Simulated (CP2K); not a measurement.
**PM3 run of C2H6Si (vinylsilane)**

What is the energy change on altering one bond length of C2H6Si (vinylsilane) at PM3? 

The results are computed with CP2K 2026.2.

2 further runs of the same task are left out: 2 set aside as unsound or not needed.

## 1. The system as given

C2H6Si has 9 atoms, charge 0, and is taken as a singlet. As SMILES, `C=C[SiH3]`. The shape is that of a PBE0-D4/def2-TZVP optimisation.

Bond lengths: C1–C2 1.330 Å, C2–Si3 1.859 Å, C1–H4 1.087 Å, C1–H5 1.087 Å, C2–H6 1.089 Å, Si3–H7 1.488 Å, Si3–H8 1.487 Å, Si3–H9 1.488 Å. Some angles: C1–C2–Si3 123.1°, C1–C2–H6 118.1°, Si3–C2–H6 118.8°, C2–C1–H4 121.7°, C2–C1–H5 122.2°, C2–Si3–H7 110.8°, C2–Si3–H8 109.0°, C2–Si3–H9 110.8°, H4–C1–H5 116.1°, H7–Si3–H8 109.3°.

## 2. A single-point energy at PM3

mol.inp reads:

```
&FORCE_EVAL
 METHOD QS
 &DFT
  CHARGE 0
  MULTIPLICITY 1
  &QS
   METHOD PM3
   EPS_DEFAULT 1.0E-10
   &SE
    &COULOMB
     CUTOFF [angstrom] 50
     RC_RANGE [angstrom] 0
    &END
    &EXCHANGE
     CUTOFF [angstrom] 50
     RC_RANGE [angstrom] 0
    &END
   &END
  &END
  &POISSON
   PERIODIC NONE
   POISSON_SOLVER ANALYTIC
  &END
  # self-consistent field
  &SCF
   SCF_GUESS ATOMIC
   EPS_SCF 1.0E-06
   MAX_SCF 150
   ADDED_MOS 2
   &DIAGONALIZATION
    ALGORITHM STANDARD
   &END
   &MIXING
    METHOD DIRECT_P_MIXING
    ALPHA 0.4
   &END
  &END
  &PRINT
   &MOMENTS
    PERIODIC F
    REFERENCE COM
    MAX_MOMENT 1
   &END
   &MO ON
    ENERGIES T
    OCCUPATION_NUMBERS T
    NDIGITS 6
    &EACH
     QS_SCF 0
    &END
    ADD_LAST NUMERIC
   &END
   &HIRSHFELD OFF
   &END
  &END
 &END
 &SUBSYS
  # box in angstrom
  &CELL
   ABC [angstrom] 15.1 15.8 15.7
   PERIODIC NONE
  &END
  &COORD
   C      6.356750     8.837100     6.655300
   C      6.999150     8.679400     7.809200
   Si     7.631050     7.034900     8.403700
   H      6.164750     7.999900     5.989700
   H      5.993750     9.805500     6.322100
   H      7.159850     9.558900     8.431200
   H      9.106250     7.073000     8.597400
   H      7.293850     5.994500     7.396300
   H      7.017250     6.672600     9.710300
  &END
 &END
&END

&GLOBAL
 PROJECT_NAME mol
 RUN_TYPE ENERGY
 PRINT_LEVEL MEDIUM
&END
```

On the command line:

```sh
$ OMP_NUM_THREADS=1 cp2k.psmp -i mol.inp > mol.out 2>&1
```

What it wrote:

```text
CP2K| version string:                                       CP2K version 2026.2
 CP2K| Input file name                                                   mol.inp

 GLOBAL| Basis set file name                                           BASIS_SET
 GLOBAL| Potential file name                                           POTENTIAL
 GLOBAL| Coordinate file name                                      __STD_INPUT__
 GLOBAL| Method name                                                        CP2K
 GLOBAL| Project name                                                        mol
 GLOBAL| Run type                                                         ENERGY
 GLOBAL| FFT library                                                       FFTW3
 GLOBAL| Diagonalization library                                       ScaLAPACK
 GLOBAL| Global print level                                               MEDIUM
 GLOBAL| Total number of message passing processes                             1
 GLOBAL| Number of threads for this process                                    1
 GLOBAL| CPU model name                     Intel(R) Xeon(R) Processor @ 2.70GHz

 CELL| Volume [angstrom^3]:                                          3745.706000
 CELL| Vector a [angstrom]:      15.100     0.000     0.000   |a| =    15.100000
 CELL| Vector b [angstrom]:       0.000    15.800     0.000   |b| =    15.800000
 CELL| Vector c [angstrom]:       0.000     0.000    15.700   |c| =    15.700000
 CELL| Angle (b,c), alpha [degree]:                                    90.000000
 CELL| Angle (a,c), beta  [degree]:                                    90.000000
 CELL| Angle (a,b), gamma [degree]:                                    90.000000
 CELL| Numerically orthorhombic:                                             YES
 CELL| Periodicity                                                          NONE

 GENERATE|  Preliminary Number of Bonds generated:                             0
 GENERATE|  Achieved consistency in connectivity generation.

                                   2008 - 2015

 SEMIEMPIRICAL|                             Coulomb Integral cutoff/taper values
 SEMIEMPIRICAL| Cutoff [a.u.]                                             94.486
 SEMIEMPIRICAL| Taper  [a.u.]                                             94.486
 SEMIEMPIRICAL| Range  [a.u.]                                              0.000

 SEMIEMPIRICAL|                            Exchange Integral cutoff/taper values
 SEMIEMPIRICAL| Cutoff [a.u.]                                             94.486
 SEMIEMPIRICAL| Taper  [a.u.]                                             94.486
 SEMIEMPIRICAL| Range  [a.u.]                                              0.000

 ATOMIC KIND INFORMATION

  1. Atomic kind: C                                     Number of atoms:       2

     Orbital Basis Set                                             Carbon_STO-6G

       Number of orbital shell sets:                                           2
       Number of orbital shells:                                               2
       Number of primitive Cartesian functions:                               12
       Number of Cartesian basis functions:                                    4
       Number of spherical basis functions:                                    4
       Norm type:                                                              2

     AE Potential information for                                         Carbon
       Gaussian exponent of the core charge distribution:               3.373250
       Electronic configuration (s p d ...):                       2   2   0   0

  2. Atomic kind: Si                                    Number of atoms:       1

     Orbital Basis Set                                            Silicon_STO-6G

       Number of orbital shell sets:                                           2
       Number of orbital shells:                                               2
       Number of primitive Cartesian functions:                               12
       Number of Cartesian basis functions:                                    4
       Number of spherical basis functions:                                    4
       Norm type:                                                              2

     AE Potential information for                                        Silicon
       Gaussian exponent of the core charge distribution:               1.623245
       Electronic configuration (s p d ...):                       2   2   0   0

  3. Atomic kind: H                                     Number of atoms:       6

     Orbital Basis Set                                           Hydrogen_STO-6G

       Number of orbital shell sets:                                           1
       Number of orbital shells:                                               1
       Number of primitive Cartesian functions:                                6
       Number of Cartesian basis functions:                                    1
       Number of spherical basis functions:                                    1
       Norm type:                                                              2

     AE Potential information for                                       Hydrogen
       Gaussian exponent of the core charge distribution:              12.500000
       Electronic configuration (s p d ...):                       1   0   0   0

 MOLECULE KIND INFORMATION

 All atoms are their own molecule, skipping detailed information

 TOTAL NUMBERS AND MAXIMUM NUMBERS

  Total number of            - Atomic kinds:                                   3
                             - Atoms:                                          9
                             - Shell sets:                                    12
                             - Shells:                                        12
                             - Primitive Cartesian functions:                 72
                             - Cartesian basis functions:                     18
                             - Spherical basis functions:                     18

  Maximum angular momentum of the orbital basis functions:                     1

 MODULE QUICKSTEP: ATOMIC COORDINATES IN ANGSTROM

   Atom Kind Element         X             Y             Z       Z(eff)     Mass
      1    1 C     6      6.356750      8.837100      6.655300   4.0000  12.0107
      2    1 C     6      6.999150      8.679400      7.809200   4.0000  12.0107
      3    2 Si   14      7.631050      7.034900      8.403700   4.0000  28.0855
      4    3 H     1      6.164750      7.999900      5.989700   1.0000   1.0079
      5    3 H     1      5.993750      9.805500      6.322100   1.0000   1.0079
      6    3 H     1      7.159850      9.558900      8.431200   1.0000   1.0079
      7    3 H     1      9.106250      7.073000      8.597400   1.0000   1.0079
      8    3 H     1      7.293850      5.994500      7.396300   1.0000   1.0079
      9    3 H     1      7.017250      6.672600      9.710300   1.0000   1.0079

 SCF PARAMETERS         Density guess:                                    ATOMIC
                        --------------------------------------------------------
                        max_scf:                                             150
                        max_scf_history:                                       0
                        max_diis:                                              4
                        --------------------------------------------------------
                        eps_scf:                                        1.00E-06
                        eps_scf_history:                                0.00E+00
                        eps_diis:                                       1.00E-01
                        eps_eigval:                                     1.00E-05
                        --------------------------------------------------------
                        level_shift [a.u.]:                             0.000000
                        added MOs                                         2    0
                        --------------------------------------------------------
                        Mixing method:                           DIRECT_P_MIXING
                        --------------------------------------------------------
                        No outer SCF

 PW_GRID| Information for grid number                                          1
 PW_GRID| Cutoff [a.u.]                                                      1.0
 PW_GRID| spherical cutoff:                                                   NO
 PW_GRID|   Bounds   1             -7       7                Points:          15
 PW_GRID|   Bounds   2             -7       7                Points:          15
 PW_GRID|   Bounds   3             -7       7                Points:          15
 PW_GRID| Volume element (a.u.^3)   7.490         Volume (a.u.^3)     25277.2773
 PW_GRID| Grid span                                                    FULLSPACE

 POISSON| Solver                                                        ANALYTIC
 POISSON| Periodicity                                                       NONE

 Extrapolation method: initial_guess

 Number of electrons:                                                         18
 Number of occupied orbitals:                                                  9
 Number of molecular orbitals:                                                11

 Number of orbital functions:                                                 18
 Number of independent orbital functions:                                     18

 SCF WAVEFUNCTION OPTIMIZATION

  Step     Update method      Time    Convergence         Total energy    Change
  ------------------------------------------------------------------------------
     1 P_Mix/Diag. 0.40E+00    0.0     0.82860567       -10.0389829738 -1.00E+01
     2 P_Mix/Diag. 0.40E+00    0.0     0.50700494       -11.5373729275 -1.50E+00
     3 P_Mix/Diag. 0.40E+00    0.0     0.30802378       -12.6767173007 -1.14E+00
     4 P_Mix/Diag. 0.40E+00    0.0     0.18678418       -13.4481936970 -7.71E-01
     5 P_Mix/Diag. 0.40E+00    0.0     0.11322534       -13.9431652910 -4.95E-01
     6 P_Mix/Diag. 0.40E+00    0.0     0.06866101       -14.2518862243 -3.09E-01
     7 DIIS/Diag.  0.16E-02    0.0     0.04274262       -14.4414298861 -1.90E-01
     8 DIIS/Diag.  0.16E-03    0.0     0.00041847       -14.7321363091 -2.91E-01
     9 DIIS/Diag.  0.15E-03    0.0     0.00360373       -14.7321363278 -1.86E-08
    10 DIIS/Diag.  0.11E-02    0.0     0.00322721       -14.7321225668  1.38E-05
    11 DIIS/Diag.  0.11E-03    0.0     0.00034986       -14.7321362799 -1.37E-05
    12 DIIS/Diag.  0.29E-05    0.0     0.00000811       -14.7321364937 -2.14E-07
    13 DIIS/Diag.  0.95E-06    0.0     0.00000312       -14.7321364939 -1.43E-10
    14 DIIS/Diag.  0.28E-06    0.0     0.00000039       -14.7321364939 -1.70E-11

  *** SCF run converged in    14 steps ***

  Core-core repulsion energy [eV]:                            773.46753695960319
  Core Hamiltonian energy [eV]:                              -575.62356896225435
  Two-electron integral energy [eV]:                        -1197.45157831975848
  Electronic energy [eV]:                                   -1174.34935812213371

  Total energy [eV]:                                         -400.88182116253046

  Atomic reference energy [eV]:                               401.76532953922055
  Heat of formation [kcal/mol]:                                20.37418879478723

 MO| EIGENVALUES AND OCCUPATION NUMBERS
 MO|
 MO|  Index      Eigenvalue [a.u.]        Eigenvalue [eV]             Occupation
 MO|      1              -1.191474             -32.421669               2.000000
 MO|      2              -0.746981             -20.326388               2.000000
 MO|      3              -0.607201             -16.522777               2.000000
 MO|      4              -0.571100             -15.540428               2.000000
 MO|      5              -0.510722             -13.897442               2.000000
 MO|      6              -0.450563             -12.260434               2.000000
 MO|      7              -0.420664             -11.446846               2.000000
 MO|      8              -0.398872             -10.853869               2.000000
 MO|      9              -0.367435              -9.998402               2.000000
 MO|     10               0.023187               0.630947               0.000000
 MO|     11               0.039842               1.084150               0.000000
 MO| Sum:                                                              18.000000
 MO| E(Fermi):           -0.367435 a.u.         -9.998402 eV
 MO| Band gap:            0.390621 a.u.         10.629349 eV

 POPULATION ANALYSIS

  # Atom   Element   Kind        Atomic population                    Net charge
       1      C         1                 4.121476                     -0.121476
       2      C         1                 4.288152                     -0.288152
       3      Si        2                 3.513315                      0.486685
       4      H         3                 0.924082                      0.075918
       5      H         3                 0.930046                      0.069954
       6      H         3                 0.909739                      0.090261
       7      H         3                 1.103069                     -0.103069
       8      H         3                 1.107043                     -0.107043
       9      H         3                 1.103078                     -0.103078
 # Total charge                          18.000000                     -0.000000

 SE_DIPOLE| Dipole type                                             non-periodic
 SE_DIPOLE| Moment [a.u.]           0.02545404      -0.04725975       0.03103181
 SE_DIPOLE| Moment [Debye]          0.06469771      -0.12012229       0.07887500
 SE_DIPOLE| Derivative [a.u.]       0.00000000       0.00000000       0.00000000

 ENERGY| Total FORCE_EVAL ( QS ) energy [hartree]            -14.732136493893979

 MEMORY| Estimated peak process memory [MiB]                                 187

 -------------------------------------------------------------------------------
 ----                             MULTIGRID INFO                            ----
 -------------------------------------------------------------------------------
 total grid count     :           930              cutoff [a.u.]            1.00

 -------------------------------------------------------------------------------
 -                                                                             -
 -                                T I M I N G                                  -
 -                                                                             -
 -------------------------------------------------------------------------------
 SUBROUTINE                       CALLS  ASD         SELF TIME        TOTAL TIME
                                MAXIMUM       AVERAGE  MAXIMUM  AVERAGE  MAXIMUM
 CP2K                                 1  1.0    0.007    0.007    0.049    0.049
 qs_energies                          1  2.0    0.000    0.000    0.032    0.032
 scf_env_do_scf                       1  3.0    0.000    0.000    0.030    0.030
 scf_env_do_scf_inner_loop           14  4.0    0.001    0.001    0.030    0.030
 qs_scf_new_mos                      14  5.0    0.000    0.000    0.022    0.022
 calculate_dm_sparse                 14  6.0    0.000    0.000    0.012    0.012
 cp_dbcsr_plus_fm_fm_t               14  7.0    0.000    0.000    0.012    0.012
 dbcsr_multiply_generic              14  8.0    0.001    0.001    0.009    0.009
 qs_init_subsys                       1  2.0    0.001    0.001    0.007    0.007
 qs_ks_update_qs_env                 14  5.0    0.000    0.000    0.006    0.006
 rebuild_ks_matrix                   14  6.0    0.000    0.000    0.005    0.005
 build_se_fock_matrix                14  7.0    0.000    0.000    0.005    0.005
 make_m2s                            28  9.0    0.000    0.000    0.005    0.005
 dbcsr_complete_redistribute         42  8.3    0.002    0.002    0.004    0.004
 build_fock_matrix_coulomb           14  8.0    0.001    0.001    0.004    0.004
 -------------------------------------------------------------------------------

 -------------------------------------------------------------------------------
```

It took 1.2 s on 1 thread of Intel Xeon at 2.70GHz, shared host; peak memory 0.19 GiB.

(Part 1 of 2 ends here.)
